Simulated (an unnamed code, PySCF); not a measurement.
Species: CH5S2Si, charge 0, multiplicity 2. It need not be the lowest isomer of its formula. 
Geometry from a B3LYP-D3(BJ)/def2-TZVP (unnamed code) optimisation:
SMILES: S[Si](C)S
```xyz
9

C     -2.0606    -0.3335     0.1833
Si    -0.2925    -0.3118    -0.4540
S      0.8758    -1.2865     1.0686
S      0.4404     1.6826    -0.8570
H     -2.7285     0.1128    -0.5538
H     -2.1336     0.2429     1.1091
H     -2.3863    -1.3564     0.3797
H      2.0601    -1.0039     0.5004
H      0.5876     2.0338     0.4356
```
Charge 0, spin multiplicity 2.


Wanted: enthalpy of formation at 298 K (from the atomisation energy, B3LYP-D3(BJ)/def2-TZVP harmonic zero-point and thermal terms from PySCF, and the atoms' enthalpies of formation in the G2/97 table, which holds older values for B and Si; no spin-orbit terms, and no core term in the frozen-core levels), in kcal/mol. Valence correlation only, unless marked. UHF or UKS for open shells. Spin-orbit coupling is left out. Non-relativistic. The coupled-cluster limit lacks core correlation, which all-electron functionals hold. Basis-set limits of correlation are two-point, X^-3; Hartree-Fock from the larger set.

```csv
level,program,enthalpy of formation at 298 K (kcal/mol)
HF/6-31G*,unnamed code,201.1
```

Problem. What does CCSD(T)/CBS(cc-pV(T+d)Z,cc-pV(Q+d)Z) (unnamed code) give?

Solution. -5.3 kcal/mol, so HF/6-31G* differs from it by 206.4 kcal/mol.
